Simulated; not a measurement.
Antifluorite Na2Se was calculated with BLYP (plane waves, PAW).

Run with plane-wave cutoff 520 eV, 8×8×8 k mesh, Fermi–Dirac smearing 0.01 eV, scalar-relativistic PAW data made under PBE.

On both sides of the equilibrium volume: at 26.996 Å³/atom the pressure is 0.47 GPa and the direct gap at Γ 2.082 eV; at 28.098 Å³/atom they are -0.42 GPa and 1.974 eV. The fitted bulk modulus is 22.3 GPa.

**Question.** Work out the volume deformation potential of this gap and its pressure coefficient, in two ways.

**Answer.** a_V = dE_g/d ln V = (1.974 − 2.082)/ln(28.098/26.996) = -2.70 eV. Since dP = −B d ln V, dE_g/dP = −a_V/B = 121 meV/GPa. Straight from the pressures: (2.082 − 1.974)/(0.47 − (-0.42)) = 121 meV/GPa. At this level and over this range the gap at Γ widens under pressure.

Spin–orbit coupling is not included.

The program is a first-principles code.
